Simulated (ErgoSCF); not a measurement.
**CH2O (SMILES [CH2][O]): levels of theory compared**

We compute a comparison of 6 runs (UHF/STO-3G, UHF/3-21G, UB3LYP/6-31G*, UPBE0/def2-SVP, USlater/pc-1, UBLYP/6-31+G*) of CH2O. 

The results are computed with ErgoSCF 3.8.

4 further runs of the same task are left out: 1 that didn't finish, 3 set aside as unsound or not needed.

**1. The molecule**

The species is CH2O (4 atoms), meant as a triplet with charge 0. SMILES: `[CH2][O]`. The shape is that of a GFN2-xTB optimisation.

Bond lengths: C1–O2 1.274 Å, C1–H3 1.103 Å, C1–H4 1.103 Å. Angles: O2–C1–H3 116.8°, O2–C1–H4 116.8°, H3–C1–H4 107.0°.

**2. The energy at UHF/STO-3G (run 1)**

The input, geom.xyz:

```xyz
4

C      0.053560    -0.032980    -0.216490
O      0.971140     0.673500     0.315200
H     -0.951980     0.417180    -0.270270
H     -0.072720    -1.057700     0.171560
```

The input, ergo.in:

```
# HF on CH2O
set_nthreads("env")
charge = 0
scf.use_diagonalization = 1
basis = "STO-3G"
scf.max_number_of_iterations = 120
tmpdir = "."
scf.output_mulliken_pop = 1
spin_polarization = 2
molecule "geom.xyz"
run "HF"
```

The basis set STO-3G is read from a file made from the Basis Set Exchange's data (not shown).

Launch:

```bash
$ ergo ergo.in
```

Output:

```text
[...]
INSC SCF_general constructor, number of basis functions: 12
[...]
INSC Energy   1 =        -92.36899644831
[...]
INDE E_LUMO =          0.27581395839
[...]
INSC Energy  15 =       -112.30989111713  ( diff     -0.000000000011340 )
[...]
RESC CONVERGED after  15 iterations.
RESC FINAL ENERGY:       -112.30989111713
RESC FINAL <S2> =          2.00282741393
[...]
INSC SCF: dipole_moment_x [atomic units] =      -0.30202962
INSC SCF: dipole_moment_y [atomic units] =      -0.16147619
INSC SCF: dipole_moment_z [atomic units] =       0.06224960
[...]
```

Run time: 0.91 s. Hardware: 1 thread of Arm Neoverse V1, shared host; peak memory 0.26 GiB.

**3. A single-point energy at UHF/3-21G (run 2)**

The input, run.inp:

```
set_nthreads(1)
spin_polarization = 2
scf.output_mulliken_pop = 1
scf.max_number_of_iterations = 120
scf.use_diagonalization = 1
tmpdir = "."
basis = "3-21G"
molecule_inline Angstrom
C        0.053560      -0.032980      -0.216490
O        0.971140       0.673500       0.315200
H       -0.951980       0.417180      -0.270270
H       -0.072720      -1.057700       0.171560
EOF
run "HF"
```

The basis set 3-21G is read from a file made from the Basis Set Exchange's data (not shown).

Launch:

```bash
$ ergo < run.inp
```

Output:

```text
[...]
INSC SCF_general constructor, number of basis functions: 22
[...]
INSC Energy   1 =        -68.32058362258
[...]
INDE E_LUMO =          0.10343260636
[...]
INSC Energy  19 =       -113.15438485363  ( diff     -0.000000000002984 )
[...]
RESC CONVERGED after  19 iterations.
RESC FINAL ENERGY:       -113.15438485363
RESC FINAL <S2> =          2.00800149887
[...]
INSC SCF: dipole_moment_x [atomic units] =      -0.57070457
INSC SCF: dipole_moment_y [atomic units] =      -0.32514128
INSC SCF: dipole_moment_z [atomic units] =       0.05067861
[...]
```

Wall time 1.1 s (1 thread of Arm Neoverse V1, shared host); peak memory 0.26 GiB.

Runs 3 to 5 aren't shown in full; the table further down has their settings and results.

**4. The energy at UBLYP/6-31+G(d) (spherical functions) (run 6)**

The input, input.ego:

```
set_nthreads(1)
scf.use_diagonalization = 1
basis = "6-31+G*"
spin_polarization = 2
tmpdir = "."
scf.output_mulliken_pop = 1
charge = 0
XC.radint = 1e-11
XC.sparse_mode = 0
scf.max_number_of_iterations = 120
XC.angint = 41
molecule_inline
C      0.10121373    -0.06232317    -0.40910681
O      1.83518863     1.27273054     0.59564167
H     -1.79898148     0.78835594    -0.51073628
H     -0.13742088    -1.99876332     0.32420141
EOF
run "BLYP"
```

The basis set 6-31+G* is read from a file made from the Basis Set Exchange's data (not shown).

Launch:

```bash
$ ergo input.ego
```

Output:

```text
[...]
INDF Weighted mixed functional:
[...]
INSC Energy   1 =        -48.64164481151
[...]
INDE E_LUMO =         -0.22246230740
[...]
INSC Energy  36 =       -114.36943476597  ( diff     -0.000000000000426 )
[...]
RESC CONVERGED after  36 iterations.
RESC FINAL ENERGY:       -114.36943476597
RESC FINAL <S2> =          2.00379884784
[...]
INSC SCF: dipole_moment_x [atomic units] =      -0.59441666
INSC SCF: dipole_moment_y [atomic units] =      -0.31520381
INSC SCF: dipole_moment_z [atomic units] =       0.13090764
[...]
```

It took 8.4 s on 1 thread of Arm Neoverse V1, shared host; peak memory 0.26 GiB.

**5. Overview of the runs**

```csv
run,level,integration grid,radint,energy (Eh),dipole moment (D),⟨S²⟩,wall time
1,UHF/STO-3G,–,–,-112.309891,0.88,2.003,0.91 s
2,UHF/3-21G,–,–,-113.154385,1.67,2.008,1.1 s
3,UB3LYP/6-31G* (spherical functions),Turbo,1e-11,-114.387870,1.54,2.005,7.5 s
4,UPBE0/def2-SVP,Turbo,1e-11,-114.177282,1.55,2.005,9.9 s
5,USlater/pc-1,Turbo,–,-112.416324,1.76,2.003,6.6 s
6,UBLYP/6-31+G* (spherical functions),Turbo,1e-11,-114.369435,1.74,2.004,8.4 s
```

**6. Outcome**

| quantity | value |
| --- | --- |
| run 6: total energy | -114.36943 Eh |
| run 6: dipole moment | 1.74 D |
| run 6: ⟨S²⟩ | 2.004 |

In words: The dipole moment (its size) runs from 0.88 D (UHF/STO-3G) to 1.76 D (USlater/pc-1). The two ends differ in method and basis. Totals of different functionals can't be ranked against each other. In run 1 the basis is minimal, so the values are rough. All runs together took 34 s, the longest 9.9 s.
